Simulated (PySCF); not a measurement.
Ligands exchanged one at a time, B Cl-CH3. Isolated molecules, 0 K electronic values unless said otherwise. Strings in code marks are SMILES.

Quantity: redistribution energy (mixed species minus the weighted end members), in kcal/mol.

Case: 1 of 3 Cl replaced by CH3: `CB(Cl)Cl`. The other species in the difference include `ClB(Cl)Cl` (neutral, multiplicity 1). Geometry of `CB(Cl)Cl` (neutral, multiplicity 1, Å):

```xyz
7

C     -0.7533    -0.0507    -0.0584
B      0.7940     0.0209     0.0388
Cl     1.7887    -1.4184     0.0609
Cl     1.6058     1.5697     0.1534
H     -1.1238     0.6316    -0.8286
H     -1.1841     0.3025     0.8859
H     -1.1273    -1.0556    -0.2520
```

Task: What is the computed redistribution energy (mixed species minus the weighted end members) (HF/6-31G* // PBE0-D4/def2-TZVP (PySCF))?

Result: -5.78 kcal/mol.
